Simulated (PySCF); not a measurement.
C$_{4}$H$_{6}$, SMILES `C=C([CH2])[CH2]` (charge 0, multiplicity 3)

Level of theory: B3LYP-D3(BJ)/def2-TZVP in PySCF.

The highest occupied spin orbital is -5.84 eV and the dipole moment comes out as 0.00 D. The total energy is -156.0024 Ha and the cost comes out as very roughly 2.1 core-minutes.

```xyz
10

C      1.3049     0.2647     0.4615
C      0.0000     0.0000     0.0000
C     -0.4944    -1.3196     0.0032
C     -0.8105     1.0550    -0.4648
H      1.7007     1.2705     0.4661
H      1.9405    -0.5320     0.8217
H      0.1131    -2.1411     0.3562
H     -1.4926    -1.5412    -0.3472
H     -0.4479     2.0732    -0.4745
H     -1.8137     0.8706    -0.8223
```
Charge 0, spin multiplicity 3.
